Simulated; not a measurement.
The volume per atom in a series of structures.

Cell A: BN (zinc blende, F-43m), 2 atoms in the cell, k-point mesh 16×16×16 on the run's own vectors.
```yaml
crystal:
  lattice:
    - [0.00000, 1.80326, 1.80326]
    - [1.80326, 0.00000, 1.80326]
    - [1.80326, 1.80326, 0.00000]
  atoms:
    - { symbol: B, position: [0.00000, 0.00000, 0.00000] }
    - { symbol: N, position: [0.25000, 0.25000, 0.25000] }
```

Cell B: BN (wurtzite, P6₃mc), 4 atoms in the cell, k-point mesh 18×18×8 on the run's own vectors.
```yaml
crystal:
  lattice:
    - [2.54166, 0.00000, 0.00000]
    - [-1.27083, 2.20114, 0.00000]
    - [0.00000, 0.00000, 4.20360]
  atoms:
    - { symbol: B, position: [0.66667, 0.33333, 0.99976] }
    - { symbol: B, position: [0.33333, 0.66667, 0.49976] }
    - { symbol: N, position: [0.66667, 0.33333, 0.62524] }
    - { symbol: N, position: [0.33333, 0.66667, 0.12524] }
```

Cell C: BN (R3m), 2 atoms in the cell; this is a cell whose start was taken from, or built on, an entry of a structure database, and that this text hasn't matched to a measured one, k-point mesh 16×16×16 on the run's own vectors.
```
BN
1.0
   -1.25308     2.17040     0.00000
   -2.50616     0.00000     0.00000
   -1.25308     0.72347     3.29823
B N
1 1
Direct
  0.00030   0.00030   0.99909
  0.66726   0.66726   0.99821
```

Cell D: BN (P6₃/mmc, layers stacked N over N and held so by symmetry, not the B-over-N stacking of ordinary hexagonal BN), 4 atoms in the cell; this is a cell whose start was taken from, or built on, an entry of a structure database, and that this text hasn't matched to a measured one, k-point mesh 18×18×6 on the run's own vectors.
```xyz
4
Lattice="2.5058 0.0000 0.0000 -1.2529 2.1701 0.0000 0.0000 0.0000 7.1026" Properties=species:S:1:pos:R:3 pbc="T T T"
B      1.2529     0.7234     5.3270
B      0.0000     1.4467     1.7757
N      0.0000     0.0000     5.3270
N      0.0000     0.0000     1.7757
```

Plane-wave PAW calculations with the program, its default PAW set. Each column's cells are at rest at that level. Cells are local rest points, mostly with their start's symmetry. The meshes named are those of the closing points.

Values (Å³):

```json
[
 {"cell": "A", "PBE+D3(BJ)": "5.86", "r2SCAN+D4 (own geometry)": "5.85"},
 {"cell": "B", "PBE+D3(BJ)": "5.88", "r2SCAN+D4 (own geometry)": "5.86"},
 {"cell": "C", "PBE+D3(BJ)": "8.97", "r2SCAN+D4 (own geometry)": "8.90"},
 {"cell": "D", "PBE+D3(BJ)": "9.66", "r2SCAN+D4 (own geometry)": "9.56"}
]
```

With PBE+D3(BJ) the value is lowest for A and highest for D. With r2SCAN+D4 (own geometry) the value is lowest for A and highest for D.
